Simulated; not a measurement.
Reaction: HCl (chlorane, SMILES Cl) → Cl (doublet) + H (doublet) (the Cl-H bond breaks)
Each species at its own B3LYP-D3(BJ)/def2-TZVP minimum.

Total energies in hartree. Radicals and triplets start from unrestricted determinants; spin-orbit coupling is neglected. Cores are frozen in correlated methods. No relativity. Where a partner has so few electrons that a lower coupled-cluster level is exact, that level stands in.

```csv
species,HF/cc-pV(T+d)Z,CCSD(T)/cc-pV(T+d)Z,HF/cc-pV(Q+d)Z,CCSD(T)/cc-pV(Q+d)Z,CCSD(T)/cc-pV(5+d)Z,CCSDT(Q)/cc-pV(5+d)Z
1: HCl (SMILES Cl),-460.10776,-460.33979,-460.11172,-460.36384,-460.37092,-460.37184
2: Cl (doublet),-459.48556,-459.67356,-459.48916,-459.69449,-459.70060,-459.70154
3: H (doublet),-0.49981,-0.49981,-0.49995,-0.49995,-0.49999,-0.49999
```

### Question
Work out the bond dissociation energy (enthalpy at 298 K, B3LYP-D3(BJ) rigid-rotor harmonic-oscillator terms) in kJ/mol: take Hartree-Fock from cc-pV(Q+d)Z, extrapolate the CCSD(T) correlation energy as X^-3 (X = 3, 4), and add CCSDT(Q) - CCSD(T) in cc-pV(5+d)Z. The further terms named in the bracket sum to -0.00528 hartree. 1 hartree = 2625.5 kJ/mol.

### Answer

Species 1: correlation (64·(-0.25212) - 27·(-0.23203))/37 = -0.26678; step -0.00092; E1 = -460.11172 + (-0.26678) + (-0.00092) = -460.37942
Species 2: correlation (64·(-0.20533) - 27·(-0.18800))/37 = -0.21798; step -0.00094; E2 = -459.48916 + (-0.21798) + (-0.00094) = -459.70808
Species 3: correlation (64·(0.00000) - 27·(0.00000))/37 = 0.00000; step +0.00000; E3 = -0.49995 + (0.00000) + (+0.00000) = -0.49995
-1·E1 +1·E2 +1·E3 -0.00528 = 0.16611 hartree = 436.1 kJ/mol. From measured enthalpies of formation at 298 K: 103.1 kcal/mol (Active Thermochemical Tables 1.112 (ions: stationary electron), as tabulated in the package chemicals). The calculations leave out spin-orbit terms. The composite differs from it by +4.6 kJ/mol; core, relativistic and spin-orbit terms are not in it.
